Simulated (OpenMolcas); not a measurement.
# doublet HS, step by step

Aim: a series of 9 runs (ROHF/3-21G, CASSCF(7,5)/3-21G, CASPT2(7,5)/3-21G, CASPT2[IPEA 0](7,5)/3-21G, SC-NEVPT2(7,5)/3-21G, PC-NEVPT2(7,5)/3-21G, MC-PDFT[tPBE](7,5)/3-21G, MRCI(7,5)/3-21G, and more) of doublet HS. 

The calculation is run with OpenMolcas 26.06.

1 further run of the same task is left out (set aside as unsound or not needed).

## Step 1: The structure to begin with

HS: 2 atoms, total charge 0, spin state doublet. SMILES of the parent species: `[SH-]`. The shape is that of a PBE0-D4/def2-TZVPD optimisation. That shape belongs to the parent species and isn't relaxed for this state.

Bond lengths: S1–H2 1.346 Å.

## Step 2: A single-point energy at ROHF/3-21G (run 1)

step1.input reads:

```
&gateway
  baslib = $CurrDir
  coord
  2
  angstrom
  S        0.574700      -0.187900       0.295500
  H       -0.574700       0.187900      -0.295500
  basis = 3-21G
  group = NoSym

&seward

&scf
  uhf
  spin = 2
  prorbitals = 1 1

&rasscf
  fileorb = $Project.UnaOrb
  spin = 2
  nactel = 1 0 0
  inactive = 8
  ras2 = 1
  outorbitals = Canonical
  orblisting = Nothing
```

The basis set 3-21G is read from a file made from the Basis Set Exchange's data (not shown).

Launch:

```bash
$ export MOLCAS_MEM=1860
$ pymolcas step1.input > step1.log
```

The log of the run:

```text
--- Start Module: gateway ---
[...]
--- Stop Module: gateway /rc=_RC_ALL_IS_WELL_ ---
[...]
      Basis functions           15
[...]
--- Start Module: scf ---
[...]
       Convergence after  10 Iterations
[...]
::    Total SCF energy                               -396.1183931727
[...]
      Total spin, S                                     0.5013886669
[...]
--- Stop Module: scf /rc=_RC_ALL_IS_WELL_ ---
--- Start Module: rasscf ---
[...]
      Number of active orbitals                  1
[...]
      Spin quantum number                      0.5
[...]
      Active orbitals                            1
[...]
      Number of CSFs                             1
[...]
      Number of root(s) required                 1
[...]
      Convergence after  6 iterations
[...]
      printout of CI-coefficients larger than  0.05 for root  1
      energy=    -396.117679
      conf/sym  1     Coeff  Weight
             1  u   1.00000 1.00000
      Natural orbitals and occupation numbers for root  1
      sym 1:   1.000000
      ************************************************************************************************************************
      *                                                    Final results                                                     *
[...]
::    RASSCF root number  1 Total energy:   -396.11767890
[...]
      Total electronic charge=   17.000000
      Total            charge=   -0.000000
[...]
      Dipole Moment (debye):
      Origin of the operator (angstrom)=    0.5396   -0.1764    0.2774
                   X= -1.1331E+00               Y=  3.7046E-01               Z= -5.8260E-01           Total=  1.3268E+00
      Quadrupole Moment (debye*angstrom):
[...]
--- Stop Module: rasscf /rc=_RC_ALL_IS_WELL_ ---
[...]
```

Run time: 3.9 s. Hardware: 1 thread of Intel Xeon Platinum 8259CL at 2.50GHz (Skylake/Cascade Lake), shared host; peak memory 0.37 GiB.

## Step 3: A single-point energy at CASSCF(7,5)/3-21G (run 2)

step2.input reads:

```
&GATEWAY
BasLib
$CurrDir
Coord
2
angstrom
S        0.574700      -0.187900       0.295500
H       -0.574700       0.187900      -0.295500
Basis
3-21G
Group
NoSym
&SEWARD
&RASSCF
FileOrb
$CurrDir/step1.RasOrb
Spin
2
Nactel
7 0 0
Inactive
5
Ras2
5
OrbListing
Nothing
```

The basis set 3-21G is read from a file made from the Basis Set Exchange's data (not shown).

Launch:

```bash
$ export MOLCAS_MEM=1860
$ pymolcas step2.input > step2.log
```

The log of the run:

```text
--- Start Module: gateway ---
[...]
--- Stop Module: gateway /rc=_RC_ALL_IS_WELL_ ---
--- Start Module: seward ---
[...]
      Basis functions           15
--- Stop Module: seward /rc=_RC_ALL_IS_WELL_ ---
--- Start Module: rasscf ---
[...]
      Number of active orbitals                  5
[...]
      Spin quantum number                      0.5
[...]
      Active orbitals                            5
[...]
      Number of CSFs                            40
[...]
      Number of root(s) required                 1
[...]
      Convergence after 10 iterations
[...]
      printout of CI-coefficients larger than  0.05 for root  1
      energy=    -396.138837
      conf/sym  11111     Coeff  Weight
             1  222u0  -0.99148 0.98303
            22  202u2  -0.12155 0.01477
      Natural orbitals and occupation numbers for root  1
      sym 1:   1.998683   1.969378   1.999651   1.000000   0.032287
      ************************************************************************************************************************
      *                                                    Final results                                                     *
[...]
::    RASSCF root number  1 Total energy:   -396.13883727
[...]
      Total electronic charge=   17.000000
      Total            charge=   -0.000000
[...]
      Dipole Moment (debye):
      Origin of the operator (angstrom)=    0.5396   -0.1764    0.2774
                   X= -1.0599E+00               Y=  3.4655E-01               Z= -5.4501E-01           Total=  1.2412E+00
      Quadrupole Moment (debye*angstrom):
[...]
--- Stop Module: rasscf /rc=_RC_ALL_IS_WELL_ ---
[...]
```

It took 2.6 s on 1 thread of Intel Xeon Platinum 8259CL at 2.50GHz (Skylake/Cascade Lake), shared host; peak memory 0.37 GiB.

Runs 3 to 8 aren't shown in full; the table further down has their settings and results.

## Step 4: The energy at MRACPF(7,5)/3-21G (run 9)

step9.inp reads:

```
* HS MR-ACPF
>>> EXPORT MOLCAS_PRINT=2
&GATEWAY
BasLib = $CurrDir
Coord
2
angstrom
S        0.574700      -0.187900       0.295500
H       -0.574700       0.187900      -0.295500
Basis = 3-21G
Group = NoSym
&SEWARD
&RASSCF
FileOrb = $CurrDir/step2.RasOrb
Spin = 2
Nactel = 7 0 0
Inactive = 5
Ras2 = 5
OrbListing = Nothing
&MOTRA
LumOrb
Frozen = 5
&GUGA
Electrons = 7
Spin = 2
Inactive = 0
Active = 5
CIAll = 1
&MRCI
ACPF
```

The basis set 3-21G is read from a file made from the Basis Set Exchange's data (not shown).

Launch:

```bash
$ export MOLCAS_MEM=1860
$ pymolcas step9.inp > step9.log
```

The log of the run:

```text
--- Start Module: gateway ---
[...]
--- Stop Module: gateway /rc=_RC_ALL_IS_WELL_ ---
[...]
      Basis functions           15
[...]
      Number of active orbitals                  5
[...]
      Spin quantum number                      0.5
[...]
      Active orbitals                            5
[...]
      Number of CSFs                            40
[...]
      Number of root(s) required                 1
[...]
      Convergence after  4 iterations
[...]
      printout of CI-coefficients larger than  0.05 for root  1
      energy=    -396.138837
      conf/sym  11111     Coeff  Weight
             1  222u0  -0.99148 0.98303
            22  202u2  -0.12155 0.01477
      Natural orbitals and occupation numbers for root  1
      sym 1:   1.998683   1.969378   1.999651   1.000000   0.032287
      ************************************************************************************************************************
      *                                                    Final results                                                     *
[...]
::    RASSCF root number  1 Total energy:   -396.13883727
[...]
      Dipole Moment (debye):
      Origin of the operator (angstrom)=    0.5396   -0.1764    0.2774
                   X= -1.0599E+00               Y=  3.4655E-01               Z= -5.4501E-01           Total=  1.2412E+00
      Quadrupole Moment (debye*angstrom):
[...]
--- Start Module: guga ---
[...]
--- Stop Module: guga /rc=_RC_ALL_IS_WELL_ ---
--- Start Module: mrci ---
[...]
       USE THE DEFAULT ACPF G-VALUE GFAC=  0.28571428571428570
[...]
    MR ACPF CALCULATION.
[...]
            REFERENCE CI ENERGY:  -396.13883727
[...]
        ACPF CORRELATION ENERGY:    -0.03214184
                    ACPF ENERGY:  -396.17097910
[...]
      Total electronic charge=   17.000000
      Total            charge=   -0.000000
[...]
  ACPF State   1     Total energy:   -396.17097910
[...]
```

Run time: 3.3 s. Hardware: 1 thread of Intel Xeon Platinum 8259CL at 2.50GHz (Skylake/Cascade Lake), shared host; peak memory 0.37 GiB.

## Step 5: Overview of the runs

| run | level | active rule | inactive | energy (Eh) | dipole moment (D) of the reference | wall time |
| --- | --- | --- | --- | --- | --- | --- |
| 1 | ROHF/3-21G | – | – | -396.117679 | 1.33 | 3.9 s |
| 2 | CASSCF(7,5)/3-21G | full valence | 5 | -396.138837 | 1.24 | 2.6 s |
| 3 | CASPT2(7,5)/3-21G | full valence | 5 | -396.165268 | 1.24 | 3.6 s |
| 4 | CASPT2[IPEA 0](7,5)/3-21G | full valence | 5 | -396.165943 | 1.24 | 2.7 s |
| 5 | SC-NEVPT2(7,5)/3-21G | full valence | 5 | -396.162339 | 1.24 | 2.5 s |
| 6 | PC-NEVPT2(7,5)/3-21G | full valence | 5 | -396.162606 | 1.24 | 2.4 s |
| 7 | MC-PDFT[tPBE](7,5)/3-21G | full valence | 5 | -396.572463 | 1.24 | 2.6 s |
| 8 | MRCI(7,5)/3-21G | full valence | 5 | -396.170609 | 1.24 | 2.9 s |
| 9 | MRACPF(7,5)/3-21G | full valence | 5 | -396.170979 | 1.24 | 3.3 s |

## Step 6: Results

| quantity | value |
| --- | --- |
| run 9, MRACPF(7,5)/3-21G: total energy | -396.17098 Eh |
| run 9, MRACPF(7,5)/3-21G: dipole moment (CASSCF density) | 1.24 D |

Below the ROHF energy at the same shape and in the same basis (3-21G): CASSCF(7,5) -21.2 mEh; CASPT2(7,5) -47.6 mEh; CASPT2[IPEA 0](7,5) -48.3 mEh; SC-NEVPT2(7,5) -44.7 mEh; PC-NEVPT2(7,5) -44.9 mEh; MRCI(7,5) -52.9 mEh. Active-space methods hold only the correlation inside their space unless a perturbation or CI step follows. All runs together took 27 s, the longest 3.9 s.
